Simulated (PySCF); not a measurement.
Isomers of C4H4FN. Method: PBE0-D3(BJ)/def2-SVP geometry optimisation, gas phase (PySCF 2.14.0). One conformer each; no zero-point energy, no entropy. No frequencies were run at this level. Point groups hold within 0.08 Å.

Task: Rank from lowest to highest electronic energy at this level (kcal/mol).
A. `[N:1]#[C:2][CH2:3]/[CH:4]=[CH:5]\[F:6]` with C2–C3–C4–C5 -121°
B. `[F:1]/[CH:2]=[CH:3]/[C:4]1=[N:5][CH2:6]1` with C2–C3–C4–N5 180°
C. `Fc1ccc[nH]1`
D. `C(/C=C(/C)F)#N`
E. `N#CC1(F)CC1`
F. `FC1=CNC=C1`
G. `[F:1]/[CH:2]=[CH:3]\[C@H:4]1[CH:5]=[N:6]1` with C2–C3–C4–C5 153°
H. `[CH2:1]=[CH:2][C@H:3]([F:4])[C:5]#[N:6]` with C1–C2–C3–F4 -123°
I. `[F:1]/[CH:2]=[CH:3]/[C@H:4]1[CH:5]=[N:6]1` with C2–C3–C4–C5 -43°

Result: C (0.0), F (1.0), D (17.1), A (25.8), E (31.7), H (34.2), B (55.0), G (61.6), I (63.1).

As drawn, the lowest has an aromatic ring and an N–H bond, which the highest lacks; the highest has a three-membered ring, a C=N bond and a C=C bond outside aromatic rings, which the lowest lacks. Neighbours under 2.5 kcal/mol apart (Fc1ccc[nH]1 and Fc1cc[nH]c1; F/C=C\[C@H]1C=N1 and F/C=C/[C@H]1C=N1) can change places with a better method, another conformer or zero-point energy. F/C=C\[C@H]1C=N1 and F/C=C/[C@H]1C=N1 are stereoisomers, 1.5 kcal/mol apart in the conformers taken.

```
          SMILES      E (Eh)  E rel (kcal/mol)  dipole (D)  point group      A, B, C (MHz)
     Fc1ccc[nH]1  -308.84768               0.0        1.91           Cs   8965, 3576, 2556
     Fc1cc[nH]c1  -308.84603               1.0        3.20           Cs   9045, 3460, 2502
    C/C(F)=C/C#N  -308.82042              17.1        5.38           Cs   9947, 2184, 1811
      N#CC/C=C\F  -308.80656              25.8        3.77           C1  10603, 1727, 1654
     N#CC1(F)CC1  -308.79713              31.7        3.75           Cs   6159, 3158, 2502
  C=C[C@H](F)C#N  -308.79312              34.2        3.65           C1   5576, 2698, 1962
    F/C=C/C1=NC1  -308.76005              55.0        2.42           Cs  16320, 1722, 1574
F/C=C\[C@H]1C=N1  -308.74959              61.6        2.25           C1  12776, 1941, 1835
F/C=C/[C@H]1C=N1  -308.74707              63.1        2.34           C1  12340, 1967, 1848
```

Task: As an exercise, what shares would exp(−E/RT) give at 298.15 K from these electronic energies alone (no entropy, no degeneracies)?

Result: RT = 0.592 kcal/mol: Fc1ccc[nH]1 85.1 %, Fc1cc[nH]c1 14.9 %, C/C(F)=C/C#N under 0.1 %, N#CC/C=C\F under 0.1 %, N#CC1(F)CC1 under 0.1 %, C=C[C@H](F)C#N under 0.1 %, F/C=C/C1=NC1 under 0.1 %, F/C=C\[C@H]1C=N1 under 0.1 %, F/C=C/[C@H]1C=N1 under 0.1 %.

Time and hardware: 9 timed runs behind this (PBE0-D3(BJ)/def2-SVP geometry optimisation; inputs of 10 atoms) took 14 to 33 s of wall time each (median 29 s), on one thread of AMD EPYC 7B13 or Arm Neoverse V1 (where recorded). Some hosts were shared with other jobs.
